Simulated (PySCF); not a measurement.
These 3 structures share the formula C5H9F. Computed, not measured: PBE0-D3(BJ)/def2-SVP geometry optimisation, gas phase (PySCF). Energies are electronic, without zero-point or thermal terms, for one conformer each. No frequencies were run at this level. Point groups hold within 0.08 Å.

Question: Rank from lowest to highest electronic energy at this level (kJ/mol).
A. `[CH3:1]/[CH:2]=[C:3](\[CH3:4])[CH2:5][F:6]` with C2–C3–C5–F6 -2°
B. `[CH3:1][C:2]([CH3:3])=[CH:4][CH2:5][F:6]` with C2–C4–C5–F6 131°
C. `[CH3:1][CH:2]([CH3:3])/[CH:4]=[CH:5]/[F:6]` with C1–C2–C4–C5 118°

Answer: A (0.0), B (5.3), C (6.0).

Neighbours about 10 kJ/mol apart or less (C/C=C(\C)CF and CC(C)=CCF; CC(C)=CCF and CC(C)/C=C/F) can change places with a better method, another conformer or zero-point energy.

```
     SMILES      E (Eh)  E rel (kJ/mol)  dipole (D)  point group     A, B, C (MHz)
C/C=C(\C)CF  -295.22569             0.0        1.76      near Cs  4970, 2470, 1703
  CC(C)=CCF  -295.22369             5.3        2.33           C1  7042, 1813, 1543
CC(C)/C=C/F  -295.22339             6.0        1.58           Cs  7358, 1700, 1498
```

Q: How do the relative energies change in single points at PBE0/pcSseg-1 (no added dispersion term) on the same geometries?

A: 
```csv
SMILES,PBE0-D3(BJ)/def2-SVP (kJ/mol),PBE0/pcSseg-1 (kJ/mol),shift
C/C=C(\C)CF,0.0,0.0,0.0
CC(C)=CCF,5.3,3.0,-2.3
CC(C)/C=C/F,6.0,5.4,-0.6
```

Each column counts from its own lowest isomer. The order is unchanged; the largest shift is 2.3 kJ/mol.

Wall times with 15 atoms in the input: PBE0/pcSseg-1 NMR shielding (3 runs), 13 to 17 s each; PBE0-D3(BJ)/def2-SVP geometry optimisation (3 runs), 29 to 55 s each. They ran on one thread of Arm Neoverse V1 (where recorded). Each time covers all that its run computed. Some hosts were shared with other jobs.
